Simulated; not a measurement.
# C5H5F: single point in a Gaussian basis

Program: an electronic-structure code through its Python package. Level of theory: B2PLYP/def2-SVP. These are calculated values, not measurements.

### 1 The structure

Bond lengths: F1–C2 1.357 Å, C2–C3 1.499 Å, C3–C4 1.341 Å, C4–C5 1.440 Å, C2–C6 1.499 Å, C5–C6 1.341 Å, C2–H7 1.094 Å, C3–H8 1.078 Å, C4–H9 1.080 Å, C5–H10 1.080 Å, C6–H11 1.078 Å. Angles (14 of 18 angles, heavy atoms first): F1–C2–C3 111.1°, F1–C2–C6 111.1°, C3–C2–C6 101.7°, C2–C3–C4 109.9°, C3–C4–C5 109.3°, C4–C5–C6 109.3°, C2–C6–C5 109.9°, F1–C2–H7 109.1°, C3–C2–H7 111.9°, C6–C2–H7 111.9°, C2–C3–H8 124.0°, C4–C3–H8 126.1°, C3–C4–H9 126.4°, C5–C4–H9 124.3°.

No structure file is read: the coordinates are typed or built in the script.

### 2 Script

c5h5f.py reads:

```python
"""Single point of C5H5F in a Gaussian basis."""

import dft as az

GEOMETRY = """
F    -1.90540   -0.29280    1.04080
C    -1.04470   -0.41670   -0.00090
C    -0.56120    0.92460   -0.46260
C     0.77080    1.00070   -0.32600
C     1.26300   -0.23440    0.22760
C     0.23330   -1.06940    0.43110
H    -1.53440   -0.97250   -0.80560
H    -1.20700    1.70250   -0.83680
H     1.39230    1.84930   -0.56950
H     2.30060   -0.43030    0.45220
H     0.29260   -2.06100    0.84990
"""

mol = az.Crystal.molecule()
for line in GEOMETRY.strip().splitlines():
    symbol, *xyz = line.split()
    mol = mol.atom(symbol, [float(v) for v in xyz])

base = (
    mol.calculation()
    .basis(gaussian="def2-SVP")
    .functional(az.LibraryFunctional("B2PLYP"))
)
r = base.session().plan(threads=1).execute().report

for key in ("converged", "free_energy_ev", "reference_energy_ev", "n_frozen", "n_occupied", "n_virtual"):
    print(f"{key:22s} {r[key]}")
```

### 3 Launch

Run with:

```console
$ python c5h5f.py
```

What time and memory should one allow on 1 thread of Arm Neoverse V1, shared host?

About 7.1 s, with a peak of 0.26 GiB.
